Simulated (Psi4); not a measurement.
**CH2BCl (SMILES B[C]Cl): U-wB97X-V/aug-cc-pVDZ**

Aim: the vertical electron affinity of CH2BCl at U-wB97X-V/aug-cc-pVDZ, from 2 runs. 

The calculation is run with Psi4 1.11.

1 further run of the same task is left out (set aside as unsound or not needed).

**1. The system as given**

CH2BCl has 5 atoms, charge 0, and is taken as a triplet. As SMILES, `B[C]Cl`. Geometry: relaxed at GFN2-xTB.

Bond lengths: B1–C2 1.474 Å, C2–Cl3 1.628 Å, B1–H4 1.177 Å, B1–H5 1.169 Å. Angles: B1–C2–Cl3 141.8°, C2–B1–H4 120.1°, C2–B1–H5 119.8°, H4–B1–H5 120.1°.

**2. The energy at U-wB97X-V/aug-cc-pVDZ**

The input, ch2bcl.xyz:

```xyz
5
CH2BCl
B      0.414180     0.139370    -0.472520
C     -0.487440     0.280880     0.684730
Cl    -1.470630    -0.583120     1.652980
H      0.575730    -0.915570    -0.969770
H      0.968160     1.078440    -0.895430
```

The input, job.py:

```python
import psi4

psi4.set_memory(1600000000)
psi4.set_num_threads(1)
psi4.core.set_output_file('output.dat', False)

with open('ch2bcl.xyz') as f:
    atoms = ''.join(f.readlines()[2:])
m = psi4.geometry('0 3\n' + atoms + 'symmetry c1')

options = {'reference': 'uks', 'puream': True, 'e_convergence': 1e-09, 'd_convergence': 1e-08, 'scf_type': 'pk', 'dft_radial_points': 99, 'dft_spherical_points': 590, 'maxiter': 200}
psi4.set_options(options)

E = psi4.energy("wb97x-v/aug-cc-pVDZ")
print(f'total energy {E:.8f} hartree = {E * 27.211386:.5f} eV')
```

Run with:

```bash
python job.py
```

output.dat:

```text
=> Loading Basis Set <=

    Name: AUG-CC-PVDZ
    Role: ORBITAL
    Keyword: BASIS

         ---------------------------------------------------------
                                   SCF
                              UKS Reference
                        1 Threads,   1525 MiB Core
         ---------------------------------------------------------

  ==> Geometry <==

    Molecular point group: c1
    Full point group: C1

    Geometry (in Angstrom), charge = 0, multiplicity = 3:

       Center              X                  Y                   Z               Mass
    ------------   -----------------  -----------------  -----------------  -----------------
         B            1.266929981230     0.394762456463    -1.454915746289    11.009305360000
         C            0.365309981230     0.536272456463    -0.297665746289    12.000000000000
         CL          -0.617880018770    -0.327727543537     0.670584253711    34.968852682000
         H            1.428479981230    -0.660177543537    -1.952165746289     1.007825032230
         H            1.820909981230     1.333832456463    -1.877825746289     1.007825032230

  Running in c1 symmetry.

  Rotational constants: A =      3.86957  B =      0.18263  C =      0.17440 [cm^-1]
  Rotational constants: A = 116006.82637  B =   5475.01246  C =   5228.26425 [MHz]
  Nuclear repulsion =   71.802307569803247

  Charge       = 0
  Multiplicity = 3
  Electrons    = 30
  Nalpha       = 16
  Nbeta        = 14

  ==> Algorithm <==

  SCF Algorithm Type is PK.
  DIIS enabled.
  MOM disabled.
  Fractional occupation disabled.
  Guess Type is SAD.
  Energy threshold   = 1.00e-09
  Density threshold  = 1.00e-08
  Integral threshold = 1.00e-12

  ==> Primary Basis <==

  Basis Set: AUG-CC-PVDZ
    Blend: AUG-CC-PVDZ
    Number of shells: 39
    Number of basis functions: 91
    Number of Cartesian functions: 97
    Spherical Harmonics?: true
    Max angular momentum: 2

  ==> DFT Potential <==

   => LibXC <=

    Version 7.1.2

   => Composite Functional: WB97X-V <=

    wB97X-V Hyb-GGA Exchange-Correlation Functional

    Deriv               =              1
    GGA                 =           TRUE
    Meta                =          FALSE

    Exchange Hybrid     =           TRUE
    MP2 Hybrid          =          FALSE

   => Exchange-Correlation Functionals <=

    1.0000   wB97X-V range-separated functional

   => Exact (HF) Exchange <=

    0.8330            HF,LR [omega = 0.3000]
    0.1670               HF

   => LibXC Density Thresholds  <==

    XC_HYB_GGA_XC_WB97X_V:  1.00E-14

   => VV10 Non-Local Parameters <=

    VV10 B              =     6.0000E+00
    VV10 C              =     1.0000E-02

   => Molecular Quadrature <=

    Radial Scheme          =       TREUTLER
    Pruning Scheme         =           NONE
    Nuclear Scheme         =       TREUTLER

    Blocking Scheme        =         OCTREE
    BS radius alpha        =              1
    Pruning alpha          =              1
    Radial Points          =             99
    Spherical Points       =            590
    Total Points           =         283121
    Total Blocks           =           2117
    Max Points             =            256
    Max Functions          =             91
    Weights Tolerance      =       1.00E-15

  ==> Integral Setup <==

  Using in-core PK algorithm.
   Calculation information:
      Number of atoms:                   5
      Number of AO shells:              39
      Number of primitives:            117
      Number of atomic orbitals:        97
      Number of basis functions:        91

      Integral cutoff                 1.00e-12
      Number of threads:                 1

  Performing in-core PK
  Using 26290173 doubles for integral storage.
  We computed 304104 shell quartets total.
  Whereas there are 304590 unique shell quartets.

  Computing range-separated integrals for PK
  We computed 304104 wK shell quartets total.
  Whereas there are 304590 wK unique shell quartets.

  ==> DiskJK: Disk-Based J/K Matrices <==

    J tasked:                  Yes
    K tasked:                  Yes
    wK tasked:                 Yes
    Omega:               3.000E-01
    Memory [MiB]:              523
    Schwarz Cutoff:          1E-12

  Cached 50.0% of DFT collocation blocks in 0.355 [GiB].

  Minimum eigenvalue in the overlap matrix is 1.4247765233E-04.
  Reciprocal condition number of the overlap matrix is 1.8374349849E-05.
    Using symmetric orthogonalization.

  ==> Pre-Iterations <==

  SCF Guess: Superposition of Atomic Densities via on-the-fly atomic UHF (no occupation information).

   -------------------------
    Irrep   Nso     Nmo
   -------------------------
     A         91      91
   -------------------------
    Total      91      91
   -------------------------

  ==> Iterations <==

                        Total Energy        Delta E     RMS |[F,P]|

   @UKS iter SAD:  -523.53004078869697   -5.23530e+02   0.00000e+00
   @UKS iter   1:  -523.97825808370942   -4.48217e-01   5.00848e-03 ADIIS/DIIS
   @UKS iter   2:  -524.04805123420124   -6.97932e-02   4.31992e-03 ADIIS/DIIS
   @UKS iter   3:  -524.13712754576227   -8.90763e-02   5.91421e-04 ADIIS/DIIS
   @UKS iter   4:  -524.14072202088335   -3.59448e-03   3.41493e-04 ADIIS/DIIS
   @UKS iter   5:  -524.14210655051772   -1.38453e-03   1.22748e-04 ADIIS/DIIS
   @UKS iter   6:  -524.14245376566362   -3.47215e-04   4.21224e-05 DIIS
   @UKS iter   7:  -524.14250557852506   -5.18129e-05   1.21668e-05 DIIS
   @UKS iter   8:  -524.14250811260160   -2.53408e-06   3.37092e-06 DIIS
   @UKS iter   9:  -524.14250835724101   -2.44639e-07   1.22761e-06 DIIS
   @UKS iter  10:  -524.14250838787916   -3.06381e-08   3.62632e-07 DIIS
   @UKS iter  11:  -524.14250839041131   -2.53215e-09   8.45923e-08 DIIS
   @UKS iter  12:  -524.14250839052318   -1.11868e-10   2.34791e-08 DIIS
   @UKS iter  13:  -524.14250839052988   -6.70752e-12   6.41675e-09 DIIS
  Energy and wave function converged.

  ==> Post-Iterations <==

   Electrons on quadrature grid:
      Nalpha   =   16.0000000408 ; deviation = 4.082e-08
      Nbeta    =   14.0000000097 ; deviation = 9.683e-09
      Ntotal   =   30.0000000505 ; deviation = 5.051e-08

   @Spin Contamination Metric:   6.558493535E-03
   @S^2 Expected:                2.000000000E+00
   @S^2 Observed:                2.006558494E+00
   @S   Expected:                1.000000000E+00
   @S   Observed:                1.000000000E+00

    Orbital Energies [Eh]
    ---------------------

    Alpha Occupied:

       1A   -101.592172     2A    -10.366843     3A     -9.619658
       4A     -7.373858     5A     -7.366965     6A     -7.365634
       7A     -6.863849     8A     -1.063034     9A     -0.797206
      10A     -0.639519    11A     -0.540317    12A     -0.531159
      13A     -0.525247    14A     -0.460983    15A     -0.356697
      16A     -0.334848

    Alpha Virtual:

      17A      0.041442    18A      0.046981    19A      0.049671
      20A      0.058888    21A      0.081133    22A      0.093455
      23A      0.099960    24A      0.112198    25A      0.137137
      26A      0.144555    27A      0.156430    28A      0.159577
      29A      0.169161    30A      0.187217    31A      0.192925
      32A      0.227235    33A      0.235709    34A      0.275911
      35A      0.295830    36A      0.315233    37A      0.324876
      38A      0.352613    39A      0.382771    40A      0.387460
      41A      0.413411    42A      0.424674    43A      0.444022
      44A      0.449803    45A      0.470412    46A      0.472181
      47A      0.486535    48A      0.509719    49A      0.520753
      50A      0.543989    51A      0.553228    52A      0.582242
      53A      0.588535    54A      0.644190    55A      0.662657
      56A      0.712195    57A      0.721737    58A      0.783360
      59A      0.838323    60A      0.886811    61A      0.887449
      62A      0.912130    63A      0.934584    64A      0.992653
      65A      1.086478    66A      1.092649    67A      1.094887
      68A      1.146746    69A      1.196384    70A      1.223005
      71A      1.229933    72A      1.243941    73A      1.267035
      74A      1.282015    75A      1.293374    76A      1.422001
      77A      1.517035    78A      1.561628    79A      1.574837
      80A      1.622214    81A      1.742022    82A      1.750647
      83A      1.792661    84A      1.920141    85A      2.025585
      86A      2.088862    87A      2.158407    88A      2.291439
      89A      2.384960    90A      2.612063    91A      2.767102

    Beta Occupied:

       1A   -101.590451     2A    -10.348179     3A     -9.618034
       4A     -7.372751     5A     -7.363331     6A     -7.362568
       7A     -6.861927     8A     -1.043558     9A     -0.740114
      10A     -0.617883    11A     -0.505578    12A     -0.499974
      13A     -0.492129    14A     -0.447549

    Beta Virtual:

      15A     -0.056477    16A     -0.004800    17A      0.051008
      18A      0.053315    19A      0.057306    20A      0.060281
      21A      0.086898    22A      0.102468    23A      0.114760
      24A      0.128281    25A      0.139776    26A      0.151684
      27A      0.160970    28A      0.169908    29A      0.176330
      30A      0.191560    31A      0.206433    32A      0.232640
      33A      0.239194    34A      0.280338    35A      0.301684
      36A      0.324797    37A      0.330967    38A      0.355892
      39A      0.387801    40A      0.394217    41A      0.418157
      42A      0.432389    43A      0.451564    44A      0.456320
      45A      0.482401    46A      0.485090    47A      0.497005
      48A      0.516983    49A      0.529859    50A      0.551830
      51A      0.560482    52A      0.587285    53A      0.601643
      54A      0.653468    55A      0.671580    56A      0.720687
      57A      0.735973    58A      0.802585    59A      0.846503
      60A      0.896995    61A      0.914513    62A      0.930510
      63A      0.941103    64A      1.011647    65A      1.096397
      66A      1.098706    67A      1.105461    68A      1.156465
      69A      1.205274    70A      1.231944    71A      1.238555
      72A      1.254416    73A      1.277496    74A      1.294245
      75A      1.301480    76A      1.437963    77A      1.525215
      78A      1.579034    79A      1.636196    80A      1.667086
      81A      1.759808    82A      1.787126    83A      1.813579
      84A      1.926707    85A      2.034051    86A      2.106702
      87A      2.177544    88A      2.301192    89A      2.401038
      90A      2.621164    91A      2.785931

    Final Occupation by Irrep:
              A
    DOCC [    14 ]
    SOCC [     2 ]
    NA   [    16 ]
    NB   [    14 ]

  @UKS Final Energy:  -524.14250839052988

   => Energetics <=

    Nuclear Repulsion Energy =             71.8023075698032471
    One-Electron Energy =                -862.0879764358105604
    Two-Electron Energy =                 294.2991999060825492
    DFT Exchange-Correlation Energy =     -28.2795054463492121
    Empirical Dispersion Energy =           0.0000000000000000
    VV10 Nonlocal Energy =                  0.1234660157440021
    Total Energy =                       -524.1425083905298834

  UHF NO Occupations:
  HONO-2 :   14  A 1.9987747
  HONO-1 :   15  A 1.0000000
  HONO-0 :   16  A 1.0000000
  LUNO+0 :   17  A 0.0012253
  LUNO+1 :   18  A 0.0008369
  LUNO+2 :   19  A 0.0007750
  LUNO+3 :   20  A 0.0002316

Computation Completed

Properties will be evaluated at   0.000000,   0.000000,   0.000000 [a0]

Properties computed using the SCF density matrix

 Multipole Moments:

 ------------------------------------------------------------------------------------
     Multipole            Electronic (a.u.)      Nuclear  (a.u.)        Total (a.u.)
 ------------------------------------------------------------------------------------

 L = 1.  Multiply by 2.5417464519 to convert [e a0] to [Debye]
 Dipole X            :         -2.5620832            2.4036172           -0.1584660
 Dipole Y            :         -0.7105819            0.5550762           -0.1555056
 Dipole Z            :          2.9687125           -2.8168870            0.1518256
 Magnitude           :                                                    0.2689693

 ------------------------------------------------------------------------------------

	total time  =         55 seconds =       0.92 minutes
```

On the terminal:

```text
total energy -524.14250839 hartree = -14262.64411 eV
```

It took 57 s on 1 thread of Intel Xeon 6975P-C (Granite Rapids), shared host; peak memory 0.87 GiB.

[end of part 1 of 2]
